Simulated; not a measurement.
The volume per atom in a series of structures.

Cell A: MoN (rock salt, Fm-3m), 2 atoms in the cell; this is a structure built by hand that this text hasn't matched to a measured one; metallic (partly filled levels) with PBE; spin state with PBE: run without spin, k-point mesh 14×14×14 on the run's own vectors.
```
CELL_PARAMETERS angstrom
      0.00000     2.16798     2.16798
      2.16798     0.00000     2.16798
      2.16798     2.16798     0.00000
ATOMIC_POSITIONS crystal
  N  0.00000 0.00000 0.00000
  Mo 0.50000 0.50000 0.50000
```

Cell B: MoN (NiAs type, P6₃/mmc), 4 atoms in the cell; metallic (partly filled levels) with PBE; spin state with PBE: run without spin, k-point mesh 18×18×6 on the run's own vectors.
```xyz
4
Lattice="2.8577 0.0000 0.0000 -1.4289 2.4749 0.0000 0.0000 0.0000 5.6899" Properties=species:S:1:pos:R:3 pbc="T T T"
Mo     0.0000     0.0000     0.0000
Mo     0.0000     0.0000     2.8450
N      1.4289     0.8250     1.4225
N      0.0000     1.6499     4.2675
```

Plane-wave PAW calculations with the program, its default PAW set. Each column's cells are at rest at that level. The structures are the rest points that the relaxations reached, not proven lowest. No Hubbard U is applied. The meshes named are those of the closing points.

Values (Å³):

```csv
system,PBE
A,10.19
B,10.06
```

With PBE the value of A exceeds that of B by 0.13 Å³.
